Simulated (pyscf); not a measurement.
Structures and frequencies: ωB97X-D3(BJ)/def2-SVP in PySCF. Correlated levels are frozen-core, on RHF or UHF. ΔMP2 is the change of the MP2 total energy from the triple- to the quadruple-zeta basis.

SMILES: [Cl][HfH]([Cl])[SH]
```xyz
6

S      2.0920    -0.1398    -0.1530
Hf    -0.1625     0.6636    -0.3639
Cl    -0.2538     2.5940    -1.6614
Cl    -1.6411    -1.0668    -0.8696
H      1.6324    -1.3443     0.2570
H     -0.6038     1.1713     1.3279
```
Charge 0, spin multiplicity 1.

Task: How much does it cost (ΔH, 298 K, CCSD(T)/def2-TZVPP + ΔMP2(QZVPP)) to split HS–HfH(Cl)–Cl at its Hf–S bond into SH• + [Cl–HfH–Cl]•?

Result: Hf–S to SH• + [Cl–HfH–Cl]•: 4.19 eV. The radicals are drawn with the spin at the cut bond; how far it spreads was not checked. The CCSD(T) − MP2 part came from the unnamed code, without density fitting, on the same reference. The frozen core leaves the outer d or s,p core shells of the metals and heavy elements correlated in the MP2 and CC values, and def2-TZVPP describes them poorly, which can shift differences by a few kcal/mol. Left out: the spin-orbit lowering of SH. Open-shell species with a d-block atom are single-reference here; other states, and whether the spin sits on metal or ligand, were not checked. Elements past Kr carry the def2 core potentials, without spin-orbit coupling.
